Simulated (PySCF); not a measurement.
# Where does propionaldehyde take a proton?

Molecule: propionaldehyde, `CCC=O` (C3H6O). Non-hydrogen atoms are numbered in `[CH3:1][CH2:2][CH:3]=[O:4]`.

Energies: ωB97X-D3(BJ)/def2-TZVP (PySCF, density fitting, integration grid level 2) on PBE0-D3(BJ)/def2-SVP structures. ωB97X-D3(BJ) is ωB97X-V with D3(BJ) in place of VV10. Thermal corrections: PBE0-D3(BJ)/def2-SVP frequencies, unscaled, ideal gas at 298.15 K and 1 bar, quasi-RRHO entropy.

```tsv
site	product	PA / eV	GB / eV
O4 (carbonyl oxygen)	CCC=[OH+]	8.28	7.95
```

PA is −ΔH and GB is −ΔG of B + H⁺ → BH⁺ in the gas phase. Sites whose products fell apart, merged with another or lost in a GFN2-xTB screen aren't listed.

In diethyl ether the product from O4 is solvated 2.03 eV more strongly than the parent (electrostatics only).

In THF the product from O4 is solvated 2.30 eV more strongly than the parent (electrostatics only).

Measured values (NIST Chemistry WebBook, evaluated or the median of agreeing entries): proton affinity (−ΔH) 786 kJ/mol (computed 799, difference 13); gas-phase basicity (−ΔG) 754 kJ/mol (computed 767, difference 13).

Structures, frequencies and single points took 3 min of wall time on 1 thread of Arm Neoverse V2 (shared host), launched as `OMP_NUM_THREADS=1 python redox_run.py task.json out`.
